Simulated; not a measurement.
Input file:

```yaml
crystal:
  periodic: [false, false, false]
  atoms:
    - {symbol: Al, position_ang: [0.084376, 0.005225, 0.100098]}
    - {symbol: C, position_ang: [-0.080498, 0.013599, -1.804509]}
    - {symbol: H, position_ang: [-0.003878, -0.018825, 1.704411]}
basis:
  gaussian: {orbitals: def2-SVP}
magnetization: {spin_polarized: false, initial_magnetization: 2}
correlation: {method: ccsd_t, electrons: outside_noble_gas}
symmetry: c1
output: {forces: true}
```

```sh
$ dft run in.yaml --threads 1 --pin off --events-out ev --progress --plain --max-ram 2393MiB
```

Problem. What does the program do with this input?

Solution. Refused. The input was made wrong on purpose (unknown input key), so the run isn't a sound calculation of what was asked.
```
Error: YAML parse error: error: line 11 column 1: unknown field `symmetry`, expected one of crystal, accuracy, basis, kpoints, hamiltonian, magnetization, projection, total_charge, correlation, batch, efield, external_charges, scf, relax, neb, saddle, md, ramp, phonons, dielectric, real_time, elastic, magnetic_configurations, gw, evaluate, workflow, output, checkpoint, execution
  --> <input>:11:1
   |
 9 | magnetization: {spin_polarized: false, initial_magnetization: 2}
10 | correlation: {method: ccsd_t, electrons: outside_noble_gas}
11 | symmetry: c1
   | ^ unknown field `symmetry`, expected one of crystal, accuracy, basis, kpoints, hamiltonian, magnetization, projection, total_charge, correlation, batch, efield, external_charges, scf, relax, neb, saddle, md, ramp, phonons, dielectric, real_time, elastic, magnetic_configurations, gw, evaluate, workflow, output, checkpoint, execution
12 | output: {forces: true}
   |
```

Cost: the CCSD(T)/def2-SVP run behind this (3 atoms in its input) lasted 0.03 s of wall time on one thread of Arm Neoverse V1. The host was shared with other jobs. The program was a development build.
